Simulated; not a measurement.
**What a trial cell of Sn2Os relaxes into**

Level of theory: DFT PBE, scalar-relativistic, plane waves, PAW. Cutoff 420 eV, Γ-centred k mesh, Gaussian smearing, no spin polarisation in the final step.

Sn2Os was placed on the sites of a reported ThCu2 cell (P6/mmm, No. 191), with Os in place of Th, Sn in place of Cu, at a guessed volume.

```
CELL_PARAMETERS angstrom
4.51310 0.00000 0.00000
-2.25655 3.90846 0.00000
0.00000 0.00000 3.56298
ATOMIC_POSITIONS crystal
Sn 0.33333 0.66667 0.50000
Sn 0.66667 0.33333 0.50000
Os 0.00000 0.00000 0.00000
```

Steps on the 6×6×6 mesh (3 atoms). 12 of 15 steps are shown, and the free energy counts from the last. Trial steps that were taken back and renewals of the plane-wave basis can be among the rows.

```csv
step,ΔF (meV/atom),V (Å³/atom),P (GPa)
1,432.7,20.95,6.23
2,216.3,21.51,-0.71
4,43.2,20.49,1.79
5,17.4,20.43,2.22
6,11.8,20.76,0.70
7,34.7,21.48,-0.98
9,10.6,21.24,-0.67
10,5.8,20.77,1.20
11,5.3,21.08,-0.19
12,4.6,21.02,-0.01
14,0.0,21.09,0.06
15,0.0,21.09,0.06
```

A final relaxation ran on a 12×12×16 mesh. The relaxed crystal, P6/mmm (No. 191):

```
Sn Os
1.0
     5.11297    0.00000    0.00000
    -2.55649    4.42796    0.00000
     0.00000    0.00000    2.81207
Sn Os
2 1
Direct
  0.33333 0.66667 0.50000
  0.66667 0.33333 0.50000
  0.00000 0.00000 0.00000
```

```
Volume per atom          : 21.22 Å³
Density                  : 11.15 g/cm³
Energy over the elements : 1.04 eV/atom
Gap on the 12×12×16 mesh : 0 eV (a metal)
```

Formation energies are uncorrected and refer to the elements' standard structures at the same level.

The final run used a 12×12×16 mesh on its 3-atom cell and 0.10 eV smearing. For metals, differences of a few meV/atom aren't resolved. Spin–orbit coupling is left out.

Symmetry constrained the relaxation, so the result can be a saddle point.

Cost: 3 runs of about 2 core-minutes in all, on Arm Neoverse V1 (shared hosts).